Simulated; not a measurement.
Job for the program: R-wB97M-V/def2-TZVPPD on CH5N (SMILES CN) with ghost functions, monomers drawn apart or pushed together. Files ending in .json are basis or fitting sets from the Basis Set Exchange.

Input:
```yaml
crystal:
  periodic: [false, false, false]
  atoms:
    - {symbol: C, position_ang: [-0.17595838, 0.79041193, 5.67473218]}
    - {symbol: N, position_ang: [0.05891560, -0.64397474, 5.51914324]}
    - {symbol: H, position_ang: [0.21145989, 1.11584043, 6.64152126]}
    - {symbol: H, position_ang: [-1.25062969, 0.98003141, 5.67735408]}
    - {symbol: H, position_ang: [0.27521857, 1.42357242, 4.89856108]}
    - {symbol: H, position_ang: [1.05096193, -0.84816478, 5.52670364]}
    - {symbol: H, position_ang: [-0.30020232, -0.96928758, 4.63002351]}
basis:
  gaussian:
    orbitals: def2-TZVPPD.json
    ghost_atoms:
      - {symbol: C, position_ang: [-0.00543151, -0.04465795, -0.38546212]}
      - {symbol: H, position_ang: [0.10063666, 0.34509718, -1.39671866]}
      - {symbol: H, position_ang: [-0.25792949, -1.10336403, -0.43294956]}
      - {symbol: H, position_ang: [0.93168140, 0.08321853, 0.15411926]}
      - {symbol: H, position_ang: [-0.79695280, 0.49801530, 0.12965853]}
hamiltonian:
  xc: {name: wB97M-V}
scf: {lower_state_search: off}
```

The log:

```
WARN dft: RAYON_NUM_THREADS=1 ignored (pool sized by the plan → 1); use --threads N
Functional definition: wB97M-V
these checks for a lower state are left out or cut short: stability, starts, cluster_reference, orbital_swaps, neighbouring_geometries, increment
integrals: 0.15 GiB planned
1012 factors; their error is unknown
integrals: 0.18 GiB planned
366 factors; integrals over basis functions are off by at most 3.2e-5 eV
mean field: 1.47 GiB planned
mean field evaluation 1: about -2604.1547 eV, gradient 4.4e1 eV
mean field evaluation 2: about -2604.8863 eV, gradient 4.0e1 eV
mean field evaluation 4: about -2608.0023 eV, gradient 1.2e0 eV
mean field evaluation 8: about -2607.9949 eV, gradient 4.9e-1 eV
mean field evaluation 16: about -2607.9952 eV, gradient 1.9e-5 eV
mean field -2607.99518628 eV, -95.8420553332 hartree, gradient 4.1e-6 eV, S^2 0.000000; 0 other end points of the search recorded, 0 dependent functions left out
reference -2607.99523183 eV, -95.8420570071 hartree; 9, 9 occupied and 255, 255 virtual orbitals, 1012 factors
Total energy: -2607.99523183 eV, -95.8420570071 hartree
Checks for a lower state left out: stability, starts, cluster_reference, orbital_swaps, neighbouring_geometries, increment
```

Self-consistency was reached.

Cost: very roughly 5 core-seconds.
